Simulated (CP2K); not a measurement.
# B3LYP/6-31G(d) (spherical functions) run of H3NO (hydroxylamine)

Aim: the vertical ionisation energy of H3NO (hydroxylamine) at B3LYP/6-31G* (spherical functions), from 2 runs. 

The results are computed with CP2K 2026.2.

2 further runs of the same task are left out: 2 set aside as unsound or not needed.

### Step 1. The system as given

The species is H3NO (5 atoms), meant as a singlet with charge 0. SMILES: `NO`. The coordinates come from a PBE0-D4/def2-TZVP relaxation. This is one conformer, not always the lowest.

Bond lengths: N1–O2 1.422 Å, N1–H3 1.016 Å, N1–H4 1.016 Å, O2–H5 0.960 Å. Angles: N1–O2–H5 102.8°, O2–N1–H3 104.5°, O2–N1–H4 104.5°, H3–N1–H4 106.0°.

### Step 2. The energy at B3LYP/6-31G(d) (spherical functions)

mol.inp

```
&GLOBAL
 PROJECT mol
 RUN_TYPE ENERGY
 PRINT_LEVEL MEDIUM
&END GLOBAL

&FORCE_EVAL
 METHOD Quickstep
 &DFT
  BASIS_SET_FILE_NAME ./6_31gs.basis
  POTENTIAL_FILE_NAME POTENTIAL
  &QS
   METHOD GAPW
   EPS_DEFAULT 1.0E-10
  &END QS
  &MGRID
   CUTOFF 280
   REL_CUTOFF 50
   NGRIDS 4
  &END MGRID
  &POISSON
   PERIODIC NONE
   POISSON_SOLVER MULTIPOLE
  &END POISSON
  &SCF
   SCF_GUESS ATOMIC
   EPS_SCF 1.0E-07
   MAX_SCF 100
   ADDED_MOS 10
   &DIAGONALIZATION
    ALGORITHM STANDARD
   &END DIAGONALIZATION
   &MIXING
    METHOD DIRECT_P_MIXING
    ALPHA 0.4
   &END MIXING
  &END SCF
  &XC
   &XC_FUNCTIONAL
    &HYB_GGA_XC_B3LYP
    &END HYB_GGA_XC_B3LYP
   &END XC_FUNCTIONAL
   &HF
    FRACTION 0.2
    &SCREENING
     EPS_SCHWARZ 1.0E-10
    &END SCREENING
    &MEMORY
     MAX_MEMORY 1050
    &END MEMORY
   &END HF
  &END XC
  &PRINT
   &MOMENTS
    PERIODIC F
    REFERENCE COM
    MAX_MOMENT 1
   &END MOMENTS
   &MO ON
    ENERGIES T
    OCCUPATION_NUMBERS T
    NDIGITS 6
    &EACH
     QS_SCF 0
    &END EACH
    ADD_LAST NUMERIC
   &END MO
   &LOWDIN ON
   &END LOWDIN
   &HIRSHFELD OFF
   &END HIRSHFELD
  &END PRINT
 &END DFT
 &SUBSYS
  &CELL
   ABC 9.2 9.2 8
   PERIODIC NONE
  &END CELL
  &COORD
   UNIT bohr
   N     -0.3120316    -0.6827392    -0.6069233
   O      0.6887296     1.2586332     0.9600943
   H     -0.3074395    -2.2488119     0.5041222
   H     -2.1574058    -0.2075675    -0.8432147
   H      2.0881663     1.8804665    -0.0140596
  &END COORD
  &TOPOLOGY
   &CENTER_COORDINATES
   &END CENTER_COORDINATES
  &END TOPOLOGY
  &KIND N
   BASIS_SET 6-31Gs
   POTENTIAL ALL
   LEBEDEV_GRID 194
   RADIAL_GRID 100
  &END KIND
  &KIND O
   BASIS_SET 6-31Gs
   POTENTIAL ALL
   LEBEDEV_GRID 194
   RADIAL_GRID 100
  &END KIND
  &KIND H
   BASIS_SET 6-31Gs
   POTENTIAL ALL
   LEBEDEV_GRID 194
   RADIAL_GRID 100
  &END KIND
 &END SUBSYS
&END FORCE_EVAL
```

The run is started by

```
$ OMP_NUM_THREADS=1 cp2k.psmp -i mol.inp -o mol.out
```

The program printed:

```text
CP2K| version string:                                       CP2K version 2026.2
[...]
 GLOBAL| Method name                                                        CP2K
[...]
 GLOBAL| Run type                                                         ENERGY
[...]
 DFT| Spin restricted Kohn-Sham (RKS) calculation                            RKS
 DFT| Multiplicity                                                             1
[...]
 DFT| Charge                                                                   0
[...]
 FUNCTIONAL| HYB_GGA_XC_B3LYP:
[...]
 QS| Method:                                                                GAPW
[...]
 QS| Density cutoff [a.u.]:                                                140.0
[...]
 QS| Relative density cutoff [a.u.]:                                        25.0
[...]
                             - Atoms:                                          5
[...]
                             - Spherical basis functions:                     34
[...]
 Number of electrons:                                                         18
[...]
     1 P_Mix/Diag. 0.40E+00    1.2     0.48913095      -131.9331392381 -1.32E+02
[...]
    14 DIIS/Diag.  0.30E-07    0.6     6.4117E-09      -131.7007681598  8.53E-14
  *** SCF run converged in    14 steps ***
[...]
  Overlap energy of the core charge distribution:               0.00000039709778
  Self energy of the core charge distribution:               -124.94111884766130
  Core Hamiltonian energy:                                    -12.14507759157448
  Hartree energy:                                              38.81034150853666
  Exchange-correlation energy:                                 -5.88408245034301
  Hartree-Fock Exchange energy:                                -3.17812922213376
[...]
                     Mulliken Population Analysis
 #  Atom  Element  Kind  Atomic population                           Net charge
       1     N        1          7.489323                             -0.489323
       2     O        2          8.561152                             -0.561152
       3     H        3          0.684648                              0.315352
       4     H        3          0.685109                              0.314891
       5     H        3          0.579768                              0.420232
 # Total charge                             18.000000                  0.000000
[...]
  Dipole moment [Debye]
    X= -0.2894407E+00 Y= -0.4198282E+00 Z= -0.2326325E+00  Total=      0.5604904
 ENERGY| Total FORCE_EVAL ( QS ) energy [hartree]           -131.700768159849474
[...]
```

Wall time 10 s (1 thread of Arm Neoverse V2, shared host); peak memory 0.43 GiB.

### Step 3. The doublet cation

molecule.inp

```
&GLOBAL
  PROJECT molecule
  RUN_TYPE ENERGY
  PRINT_LEVEL MEDIUM
&END GLOBAL
&FORCE_EVAL
  METHOD QUICKSTEP
  &DFT
    BASIS_SET_FILE_NAME ./6_31gs.basis
    POTENTIAL_FILE_NAME POTENTIAL
    CHARGE 1
    MULTIPLICITY 2
    UKS T
    # Quickstep
    &QS
      METHOD GAPW
      EPS_DEFAULT 1.0E-10
    &END QS
    &MGRID
      CUTOFF 280
      REL_CUTOFF 50
      NGRIDS 4
    &END MGRID
    # isolated system
    &POISSON
      PERIODIC NONE
      POISSON_SOLVER MULTIPOLE
    &END POISSON
    &SCF
      SCF_GUESS ATOMIC
      EPS_SCF 1.0E-06
      MAX_SCF 50
      &OT
        MINIMIZER DIIS
        PRECONDITIONER FULL_ALL
      &END OT
      &OUTER_SCF
        EPS_SCF 1.0E-06
        MAX_SCF 5
      &END OUTER_SCF
    &END SCF
    &XC
      &XC_FUNCTIONAL
        &HYB_GGA_XC_B3LYP
        &END HYB_GGA_XC_B3LYP
      &END XC_FUNCTIONAL
      &HF
        FRACTION 0.2
        &SCREENING
          EPS_SCHWARZ 1.0E-10
        &END SCREENING
        &MEMORY
          MAX_MEMORY 1050
        &END MEMORY
      &END HF
    &END XC
    # extra output
    &PRINT
      &MOMENTS
        PERIODIC F
        REFERENCE COM
        MAX_MOMENT 1
      &END MOMENTS
      &MO_CUBES
        NLUMO 1
        NHOMO -1
        WRITE_CUBE F
      &END MO_CUBES
      &LOWDIN ON
      &END LOWDIN
      &HIRSHFELD OFF
      &END HIRSHFELD
      &MO_MOLDEN ON
        NDIGITS 8
        NLUMO 1
      &END MO_MOLDEN
    &END PRINT
  &END DFT
  &SUBSYS
    &CELL
      ABC 9.2 9.2 8
      PERIODIC NONE
    &END CELL
    &COORD
      N     -0.165120    -0.361290    -0.321170
      O      0.364460     0.666040     0.508060
      H     -0.162690    -1.190020     0.266770
      H     -1.141650    -0.109840    -0.446210
      H      1.105010     0.995100    -0.007440
    &END COORD
    &TOPOLOGY
      &CENTER_COORDINATES
      &END CENTER_COORDINATES
    &END TOPOLOGY
    &KIND N
      BASIS_SET 6-31Gs
      POTENTIAL ALL
      LEBEDEV_GRID 194
      RADIAL_GRID 100
    &END KIND
    &KIND O
      BASIS_SET 6-31Gs
      POTENTIAL ALL
      LEBEDEV_GRID 194
      RADIAL_GRID 100
    &END KIND
    &KIND H
      BASIS_SET 6-31Gs
      POTENTIAL ALL
      LEBEDEV_GRID 194
      RADIAL_GRID 100
    &END KIND
  &END SUBSYS
&END FORCE_EVAL
```

The run is started by

```
$ OMP_NUM_THREADS=1 cp2k.psmp molecule.inp > molecule.out
```

The program printed:

```text
CP2K| version string:                                       CP2K version 2026.2
[...]
 GLOBAL| Method name                                                        CP2K
[...]
 GLOBAL| Run type                                                         ENERGY
[...]
 DFT| Spin unrestricted (spin-polarized) Kohn-Sham calculation               UKS
 DFT| Multiplicity                                                             2
[...]
 DFT| Charge                                                                   1
[...]
 FUNCTIONAL| HYB_GGA_XC_B3LYP:
[...]
 QS| Method:                                                                GAPW
[...]
 QS| Density cutoff [a.u.]:                                                140.0
[...]
 QS| Relative density cutoff [a.u.]:                                        25.0
[...]
                             - Atoms:                                          5
[...]
                             - Spherical basis functions:                     34
[...]
 Number of electrons:                                                          9
[...]
     1 OT DIIS     0.15E+00    1.7     0.27607951      -121.4240285446 -1.21E+02
[...]
    10 OT DIIS     0.15E+00    1.1     0.00000070      -131.3219698283 -1.15E-10
  *** SCF run converged in    10 steps ***
[...]
  Overlap energy of the core charge distribution:               0.00000039709751
  Self energy of the core charge distribution:               -124.94111884766130
  Core Hamiltonian energy:                                    -12.63540192763715
  Hartree energy:                                              39.28682158090457
  Exchange-correlation energy:                                 -5.56513400219163
  Hartree-Fock Exchange energy:                                -3.10390018712355
[...]
                     Mulliken Population Analysis
 #  Atom  Element  Kind  Atomic population (alpha,beta) Net charge  Spin moment
       1     N        1         3.954593     3.168900    -0.123493     0.785694
       2     O        2         4.277757     4.071421    -0.349178     0.206336
       3     H        3         0.260835     0.267930     0.471235    -0.007095
       4     H        3         0.260836     0.267928     0.471236    -0.007093
       5     H        3         0.245979     0.223821     0.530200     0.022158
 # Total charge and spin        9.000000     8.000000     1.000000     1.000000
[...]
  Dipole moment [Debye]
    X= -0.7048947E+00 Y= -0.1574785E+01 Z= -0.1413268E+01  Total=      2.2302805
[...]
 HOMO - LUMO gap [eV] :    3.047775
 ENERGY| Total FORCE_EVAL ( QS ) energy [hartree]           -131.321969828284097
[...]
```

It took 68 s on 1 thread of Arm Neoverse V2, shared host; peak memory 0.51 GiB.

### Step 4. Results

At B3LYP/6-31G* (spherical functions):

| quantity | value |
| --- | --- |
| singlet H3NO: total energy | -131.70077 Eh |
| singlet H3NO: dipole moment | 0.56 D |
| singlet H3NO: HOMO energy | -6.72 eV |
| singlet H3NO: LUMO energy | 2.39 eV |
| singlet H3NO: HOMO–LUMO gap | 9.12 eV |
| doublet cation: total energy | -131.32197 Eh |
| doublet cation: HOMO energy (highest over α and β) | -16.89 eV |
| doublet cation: LUMO energy (lowest over α and β) | -13.84 eV |
| doublet cation: ⟨S²⟩ | 0.754 |
| vertical ionisation energy (to the doublet cation) | 10.308 eV |

What this shows: Removing an electron at fixed nuclei costs 10.31 eV (238 kcal/mol). The negative HOMO energy of the first species, 6.72 eV, lies 3.58 eV below that difference.
